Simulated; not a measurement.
The same path of H$_{4}$S$_{2}$Si (7 atoms, charge 0, multiplicity 1) was run twice with different band settings. Lost on the way: S3–H4. Made: S2–H4.

Computed with RKS PBE-D4/def2-TZVP.

Relaxed end points:

```xyz
7
Properties=species:S:1:pos:R:3
Si -0.159 -0.304 0.517
S 1.586 -0.793 -0.633
S -1.301 1.333 -0.273
H -1.469 0.749 -1.485
H -0.918 -1.588 0.543
H 0.163 0.144 1.903
H 2.097 0.460 -0.572
```

```xyz
7
Properties=species:S:1:pos:R:3
Si -0.596 -0.065 0.849
S 1.116 -0.523 -0.981
S -1.468 1.654 0.401
H 0.183 -0.194 -1.908
H -1.220 -1.412 0.626
H 0.461 -0.227 1.904
H 1.525 0.767 -0.890
```

Common settings: movable images 9; climbing image yes; spring 5.0 eV/Å²; optimiser quadratic models (default); force threshold 0.03 eV/Å; iteration limit 60; end points relaxed.

| run | start path |
| --- | --- |
| 1 | through a guess of the saddle point |
| 2 | straight line |

Question: What does each run give, and how far can it be trusted?

Answer: Run 1: converged after 11 iterations, highest image 1.399 eV above the first end. A vibrational analysis at the climbing image gives one clearly imaginary mode, 407i cm⁻¹: a first-order saddle point.
Run 2: converged after 11 iterations, highest image 1.399 eV above the first end. Another band between the same ends (9 images) ends at a top of the same energy, where a vibrational analysis finds 1 clearly imaginary mode.
The orbitals stay closed-shell, which can raise the energy where a bond breaks towards radicals; this wasn't checked here.

Wall times: PBE-D4/def2-TZVP relaxation (2 runs, 7 atoms), 12 to 23 s each; PBE-D4/def2-TZVP vibrational analysis, 41 s; PBE-D4/def2-TZVP path search (2 runs, 7 atoms), 2.8 min each. They ran on 4 threads of Arm Neoverse N1. Launch command: `dft run input.yaml --threads 4 --pin off --max-ram 5120MiB --backend cpu --events-out ev --progress --plain --runs-dir out`. This isn't a like-for-like benchmark. The hosts were shared with other jobs. The program was a development build.
